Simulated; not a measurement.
in.yaml

```yaml
crystal:
  periodic: [false, false, false]
  atoms:
    - {symbol: P, position_ang: [0.084376, 0.005225, -1.601602]}
    - {symbol: N, position_ang: [-0.080498, 0.013599, 0.000191]}
    - {symbol: Si, position_ang: [-0.003878, -0.018825, 1.601411]}
basis:
  gaussian: {orbitals: 6-31G}
magnetization: {spin_polarized: false, initial_magnetization: 2}
hamiltonian: {pseudopotentials: {relativity: none}}
correlation: {method: fic_nevpt4_sd, electrons: outside_noble_gas, active_space: {window: {electrons: 4, orbitals: 3}, states: [{multiplicity: 3, weights: [1, 1, 1]}]}}
```

```sh
$ dft run in.yaml --threads 1 --pin off --events-out ev --progress --plain --max-ram 2393MiB
```

Output:

```
725 factors; integrals over basis functions are off by at most 5.3e-8 eV
mean field evaluation 1: about -18609.7462 eV, gradient 2.7e1 eV
mean field evaluation 2: about -18609.7533 eV, gradient 2.7e1 eV
mean field evaluation 4: about -18611.7603 eV, gradient 3.1e0 eV
mean field evaluation 8: about -18611.8559 eV, gradient 7.5e-4 eV
mean field evaluation 16: about -18609.7420 eV, gradient 2.7e1 eV
mean field -18611.85588009 eV, -683.9730880242 hartree, gradient 2.5e-6 eV, S^2 2.000000; 0 other end points of the search recorded, 0 dependent functions left out
reference -18611.85588009 eV, -683.9730880242 hartree; 19, 17 occupied and 16, 18 virtual orbitals, 725 factors
state -18611.79488503 eV, -683.9708464972 hartree
state -18606.30834715 eV, -683.7692199488 hartree
state -18606.29548030 eV, -683.7687471010 hartree
state -18611.79488503 eV, -683.9708464972 hartree; corrected -18617.68080393 eV, -684.1871500270 hartree
state -18606.30834715 eV, -683.7692199488 hartree; corrected -18612.81299599 eV, -684.0082613847 hartree
state -18606.29548030 eV, -683.7687471010 hartree; corrected -18612.80088414 eV, -684.0078162827 hartree
state -18610.60989233 eV, -683.9272988185 hartree
state -18606.62547934 eV, -683.7808743420 hartree
state -18606.60324042 eV, -683.7800570767 hartree
state -18610.60989233 eV, -683.9272988185 hartree; corrected -18617.87703518 eV, -684.1943613927 hartree
state -18606.62547934 eV, -683.7808743420 hartree; corrected -18614.22969167 eV, -684.0603239906 hartree
state -18606.60324042 eV, -683.7800570767 hartree; corrected -18614.24024901 eV, -684.0607119661 hartree
state -18610.60989233 eV, -683.9272988185 hartree; corrected -18617.87703518 eV, -684.1943613927 hartree
state -18606.62547934 eV, -683.7808743420 hartree; corrected -18614.22969167 eV, -684.0603239906 hartree
state -18606.60324042 eV, -683.7800570767 hartree; corrected -18614.24024901 eV, -684.0607119661 hartree
state -18611.06744543 eV, -683.9441135849 hartree
state -18606.61081375 eV, -683.7803353914 hartree
state -18606.06752820 eV, -683.7603700158 hartree
state -18611.06744543 eV, -683.9441135849 hartree; corrected -18617.87256941 eV, -684.1941972786 hartree
state -18606.61081375 eV, -683.7803353914 hartree; corrected -18612.50240427 eV, -683.9968473498 hartree
state -18606.06752820 eV, -683.7603700158 hartree; corrected -18613.70921709 eV, -684.0411969026 hartree
state -18610.60989233 eV, -683.9272988185 hartree; corrected -18617.87703518 eV, -684.1943613927 hartree
state -18606.62547934 eV, -683.7808743420 hartree; corrected -18614.22969167 eV, -684.0603239906 hartree
state -18606.60324042 eV, -683.7800570767 hartree; corrected -18614.24024901 eV, -684.0607119661 hartree
WARN: the results are in doubt because another end's mean lies 0.187 eV lower, and its corrected mean 1.017 eV higher
Total energy: -18615.44899195 eV, -684.1051324498 hartree
In doubt: another end's mean lies 0.187 eV lower, and its corrected mean 1.017 eV higher
```

Natural occupations, averaged over the states: 1.3333 1.3333 1.3333.

The total printed last is the weighted mean of the 3 states, 2.428 eV above the lowest of them, and is no single state's energy. Before any correction even the lowest state lies above the reference determinant, by 1.25 eV, so the averaged orbitals or the space serve it badly. The correction changes the order of the states.

Ran on 1 thread of Arm Neoverse V1, shared host: 4.4 s wall, 0.11 GiB peak host memory.
